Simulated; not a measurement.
# C2H4O2 (acetic acid): B3LYP/6-31G(d) (spherical functions)

What is the vertical electron affinity of C2H4O2 (acetic acid) at B3LYP/6-31G* (spherical functions)? 

The results are computed with an electronic-structure code.

### Step 1. The system as given

C2H4O2: 8 atoms, total charge 0, spin state singlet. SMILES: `CC(=O)O`. Geometry: relaxed at PBE0-D4/def2-TZVP.

Bond lengths: C1–C2 1.495 Å, C2–O3 1.200 Å, C2–O4 1.346 Å, C1–H5 1.092 Å, C1–H6 1.092 Å, C1–H7 1.087 Å, O4–H8 0.968 Å. Angles: C1–C2–O3 126.0°, C1–C2–O4 111.6°, O3–C2–O4 122.4°, C2–C1–H5 109.8°, C2–C1–H6 109.8°, C2–C1–H7 109.6°, C2–O4–H8 106.4°, H5–C1–H6 107.3°, H5–C1–H7 110.2°, H6–C1–H7 110.2°.

### Step 2. The energy at B3LYP/6-31G(d) (spherical functions)

input.yaml

```yaml
crystal:
  periodic: [false, false, false]
  atoms:
    - {symbol: C, position_ang: [-0.014500, 0.930100, -0.238800]}
    - {symbol: C, position_ang: [0.292500, -0.474400, 0.172400]}
    - {symbol: O, position_ang: [1.373300, -0.900900, 0.472400]}
    - {symbol: O, position_ang: [-0.812400, -1.243900, 0.171800]}
    - {symbol: H, position_ang: [-0.453400, 0.934500, -1.238300]}
    - {symbol: H, position_ang: [-0.751800, 1.361000, 0.441100]}
    - {symbol: H, position_ang: [0.897000, 1.521400, -0.227000]}
    - {symbol: H, position_ang: [-0.530700, -2.127900, 0.446200]}
basis:
  gaussian:
    orbitals: 6-31G_st_-spherical.json
magnetization:
  spin_polarized: false
hamiltonian:
  xc: {name: B3LYP}
accuracy: high
output:
  orbitals: {seedname: orbitals}
```

The basis set 6-31G* is read from a file made from the Basis Set Exchange's data (not shown).

Run with:

```bash
$ dft run input.yaml --threads 1 --pin off --max-ram 3480MiB --events-out events.jsonl --progress --plain --runs-dir runs
```

Output:

```text
Warning: RAYON_NUM_THREADS=1 ignored (pool sized by the plan → 1); use --threads N
Functional definition: B3LYP
  name "B3LYP"
  parameter a0 = 0.2
  parameter ax = 0.72
  parameter ac = 0.81
  exchange = (1 - a0 - ax)*slater_x + ax*b88_x + a0*exact_x
  correlation = (1 - ac)*vwn_rpa_c + ac*lyp_c
1497 factors; integrals over basis functions are off by at most 3.4e-9 eV
mean field evaluation 1: about -6226.9817 eV, gradient 5.9e1 eV
mean field evaluation 2: about -6220.4798 eV, gradient 8.5e1 eV
mean field evaluation 4: about -6233.4884 eV, gradient 3.5e0 eV
mean field evaluation 8: about -6233.5048 eV, gradient 2.4e-1 eV
mean field evaluation 16: about -6233.5049 eV, gradient 4.0e-6 eV
mean field -6233.50487824 eV, -229.0770790540 hartree, gradient 2.8e-8 eV, S^2 0.000000; 0 other end points of the search recorded, 0 dependent functions left out
reference -6233.50490643 eV, -229.0770800899 hartree; 16, 16 occupied and 48, 48 virtual orbitals, 1497 factors
Total energy: -6233.50490643 eV, -229.0770800899 hartree
```

Wall time 3.3 s (1 thread of Arm Neoverse V2, shared host); peak memory 0.18 GiB.

### Step 3. The doublet anion

job.yaml

```yaml
crystal:
  periodic: [false, false, false]
  atoms:
    - symbol: C
      position_ang: [-0.014500, 0.930100, -0.238800]
    - symbol: C
      position_ang: [0.292500, -0.474400, 0.172400]
    - symbol: O
      position_ang: [1.373300, -0.900900, 0.472400]
    - symbol: O
      position_ang: [-0.812400, -1.243900, 0.171800]
    - symbol: H
      position_ang: [-0.453400, 0.934500, -1.238300]
    - symbol: H
      position_ang: [-0.751800, 1.361000, 0.441100]
    - symbol: H
      position_ang: [0.897000, 1.521400, -0.227000]
    - symbol: H
      position_ang: [-0.530700, -2.127900, 0.446200]
basis:
  gaussian:
    orbitals: 6-31G_st_-spherical.json
total_charge: -1
magnetization:
  spin_polarized: true
  initial_magnetization: 1
hamiltonian:
  xc: {name: B3LYP}
accuracy: high
output:
  orbitals: {seedname: orbitals}
```

The basis set 6-31G* is read from a file made from the Basis Set Exchange's data (not shown).

Run with:

```bash
$ dft run job.yaml --threads 1 --pin off --max-ram 3480MiB --events-out events.jsonl --progress --plain --runs-dir runs
```

Output:

```text
Warning: RAYON_NUM_THREADS=1 ignored (pool sized by the plan → 1); use --threads N
[... 7 set-up lines as earlier in the session ...]
1497 factors; integrals over basis functions are off by at most 3.4e-9 eV
mean field evaluation 1: about -6227.1878 eV, gradient 2.7e1 eV
mean field evaluation 2: about -6224.4329 eV, gradient 3.9e1 eV
mean field evaluation 4: about -6230.0559 eV, gradient 1.5e0 eV
mean field evaluation 8: about -6230.2840 eV, gradient 7.6e-2 eV
mean field evaluation 16: about -6230.2841 eV, gradient 5.8e-4 eV
mean field evaluation 32: about -6230.2841 eV, gradient 6.6e-8 eV
mean field -6230.28406483 eV, -228.9587163444 hartree, gradient 6.6e-8 eV, S^2 0.752905; 3 other end points of the search recorded, 0 dependent functions left out
reference -6230.28409453 eV, -228.9587174358 hartree; 17, 16 occupied and 47, 48 virtual orbitals, 1497 factors
Total energy: -6230.28409453 eV, -228.9587174358 hartree
```

Wall time 11 s (1 thread of Arm Neoverse V2, shared host); peak memory 0.26 GiB.

### Step 4. Summary of results

Level: B3LYP/6-31G* (spherical functions).

```
                                         quantity          value
                     singlet C2H4O2: total energy  -229.07708 Eh
                      singlet C2H4O2: HOMO energy       -7.45 eV
                      singlet C2H4O2: LUMO energy        0.41 eV
                    singlet C2H4O2: HOMO–LUMO gap        7.86 eV
                      doublet anion: total energy  -228.95872 Eh
doublet anion: HOMO energy (highest over α and β)        6.01 eV
 doublet anion: LUMO energy (lowest over α and β)        7.91 eV
                              doublet anion: ⟨S²⟩          0.753
vertical electron affinity (to the doublet anion)      -3.221 eV
```

What this shows: The anion lies 3.22 eV (74 kcal/mol) above the neutral: the electron isn't bound at this level, and such a value depends on the basis. Without diffuse functions anions come out too high. The HOMO of this anion lies above zero, so its frontier levels hang on the basis. The HOMO (doublet anion) lies at positive energy, 6.01 eV: either the electron is unbound or self-interaction and a compact basis push the level up; values depend on the basis.
